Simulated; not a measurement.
## Which method gave which barrier?

Saddle point of C₂H₄Cl₂, singlet (C₂H₄Cl₂ (ClCCCl) → C₂H₃Cl (C=CCl) + HCl; bonds formed: Cl1–H8; bonds broken: Cl1–C2, C5–H8), PBE0-D4/def2-TZVP structure:

| atom | x (Å) | y (Å) | z (Å) |
| --- | --- | --- | --- |
| Cl1 | -2.1453 | 0.4772 | -0.4701 |
| C2 | 0.0168 | -0.6964 | -0.3392 |
| H3 | 0.1067 | -0.6718 | -1.4167 |
| H4 | -0.4905 | -1.5399 | 0.1089 |
| C5 | 0.6230 | 0.2572 | 0.4701 |
| Cl6 | 1.7066 | 1.4249 | -0.2104 |
| H7 | 0.7727 | 0.0643 | 1.5257 |
| H8 | -0.5900 | 0.6845 | 0.3317 |

Computed with an electronic-structure code (basis: def2-TZVPP, with def2-QZVPP for the basis limit); correlated methods freeze the cores. Extrapolation: Hartree–Fock as exp(−7.88 √X), correlation as X^−2.97. Four methods, as single points on the PBE0-D4 structures, gave these electronic barriers from the start structure: 230.4, 247.5, 282.2, 307.2 kJ/mol.

(1) The methods were, in alphabetical order, CCSD(T), HF, r2SCAN-D4, SPW92. Which gave which? (A judgement: the text doesn't fix the answer.)

No T1 diagnostic of these runs exceeds 0.023.

Results:

(1) Computed: SPW92 230.4; r2SCAN-D4 247.5; CCSD(T) 282.2; HF 307.2 kJ/mol. For comparison, CCSD(T) at an estimated basis limit (MP2 extrapolated from triple and quadruple zeta, plus CCSD(T) − MP2 in triple zeta) gives 277.2 kJ/mol.

For scale, one of the runs: CCSD(T)/def2-TZVPP, 202 basis functions, launched by `dft run in.yaml --threads 4 --pin off --events-out ev --progress --plain --max-ram 9574MiB`. Hardware: 4 CPU threads of a Oxide Virtual Turin-like, shared host. Wall time 36 s; peak host memory 2.4 GiB.
